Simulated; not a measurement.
Family: fullerene cages with the fewest fused pentagons. All species are isolated molecules in the gas phase. Each species was relaxed from one start; no search for lower structures was made at this level. Strings in code marks are SMILES.

The LUMO from two functionals at the same geometries (GFN2-xTB), both: PBE-D3(BJ)/def2-SVP and B3LYP-D3(BJ)/def2-SVP. B3LYP has the VWN-RPA correlation part, as in Gaussian.

```json
[
 {"species": "C20 fullerene with 30 fused pentagon pairs (ring spiral 1 2 3 4 5 6 7 8 9 10 11 12) `C12=C3C4=C5C6=C3C3=C1C1=C7C2=C4C2=C7C4=C1C3=C6C4=C52`", "PBE-D3(BJ)/def2-SVP (eV)": "-4.04"},
 {"species": "C32 fullerene with 15 fused pentagon pairs (ring spiral 1 2 3 5 7 9 10 12 14 16 17 18) `c12c3c4c5c1c1c6c2c2c3c3c7c8c9c%10c%11c%12c%13c%10c%10c9c3c4c%10c5c%13c1c%12c6c(c%118)c27`", "PBE-D3(BJ)/def2-SVP (eV)": "-4.50"},
 {"species": "C40 fullerene with 10 fused pentagon pairs (ring spiral 1 2 4 7 9 11 13 15 17 19 20 22)", "PBE-D3(BJ)/def2-SVP (eV)": "-4.59"},
 {"species": "C44 fullerene with 8 fused pentagon pairs (ring spiral 1 2 4 7 9 12 13 16 18 21 23 24)", "PBE-D3(BJ)/def2-SVP (eV)": "-4.85"}
]
```

Task: What does B3LYP-D3(BJ)/def2-SVP give for each?

Result: 
- C20 fullerene with 30 fused pentagon pairs (ring spiral 1 2 3 4 5 6 7 8 9 10 11 12) `C12=C3C4=C5C6=C3C3=C1C1=C7C2=C4C2=C7C4=C1C3=C6C4=C52`: -3.52
- C32 fullerene with 15 fused pentagon pairs (ring spiral 1 2 3 5 7 9 10 12 14 16 17 18) `c12c3c4c5c1c1c6c2c2c3c3c7c8c9c%10c%11c%12c%13c%10c%10c9c3c4c%10c5c%13c1c%12c6c(c%118)c27`: -4.05
- C40 fullerene with 10 fused pentagon pairs (ring spiral 1 2 4 7 9 11 13 15 17 19 20 22): -4.08
- C44 fullerene with 8 fused pentagon pairs (ring spiral 1 2 4 7 9 12 13 16 18 21 23 24): -4.37
Over these rows, drawn at random from the members with no instability flagged (it was tested for open shells, ions and some series alone), PBE minus B3LYP-D3(BJ): mean -0.49 eV, from -0.52 eV to -0.45 eV.
